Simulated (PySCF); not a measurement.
Molecule: cyclobutanecarbaldehyde, C₅H₈O.

Bonds (- single, = double, # triple, : aromatic): O1=C2, C2-C3, C3-C4, C4-C5, C5-C6, C6-C3. C2 carries H7; C3 carries H8; C4 carries H9, H10; C5 carries H11, H12; C6 carries H13, H14. H9, H12, H14 are cis to C2 on the ring; H10, H11, H13 are trans to C2 on the ring.

Frames of a GFN2-xTB Langevin trajectory at 300 K; GIAO PBE0/pcSseg-1 shieldings in PySCF 2.14, gas phase, non-relativistic; equivalent atoms averaged within each frame.

Chemical shifts δ = σref − σ; $^{17}$O (σref 336.08) vs H2O; TMS for $^{13}$C (σref 186.93) and $^{1}$H (σref 31.72), all at this level. The references are static minima.

Task: How do the shifts (ppm) fluctuate along the trajectory?

Result: 
```tsv
time (fs)	O1	C2	C3	C4/C6	C5	H7	H8	H10/H13	H11	H9/H14
optimised geometry	683.8	205.8	44.5	19.7	18.5	10.09	2.72	2.47	2.12	2.05
250	681.0	202.5	41.5	24.5	17.0	10.14	2.70	2.52	2.27	2.14
425	732.7	220.8	45.0	26.4	19.1	10.38	2.75	2.72	2.48	2.76
625	661.4	200.3	48.8	25.2	20.8	10.03	3.62	3.33	1.91	2.92
800	732.1	215.1	50.7	19.4	19.7	10.54	3.82	1.84	2.23	1.75
1000	683.6	206.8	46.4	21.3	23.3	10.12	2.84	2.25	2.17	2.41
mean of frames	698.1	209.1	46.5	23.4	20.0	10.24	3.15	2.53	2.21	2.39
standard deviation	32.4	8.7	3.6	2.9	2.3	0.21	0.53	0.55	0.20	0.47
```

5 frames give an uncertainty of the mean of about the standard deviation over 2.2 at best, since frames this close in time may not be independent; classical motion lacks zero-point vibration, and the reference would need the same averaging.

Time and hardware: 5 timed runs behind this (PBE0/pcSseg-1 NMR shielding; inputs of 14 atoms) took 20 to 31 s of wall time each (median 23 s), on one thread (processor not recorded).
